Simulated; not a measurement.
Zinc-blende MgS (metastable phase)

The numbers are results of PBE (PAW), not measurements.

Settings: plane-wave cutoff 520 eV, scalar-relativistic PAW data made under PBE.

Cell: relaxed at this level.

```json
{
  "equilibrium_volume_per_atom": "23.12 Å³/atom",
  "equilibrium_lattice_constant_a": "5.697 Å"
}
```
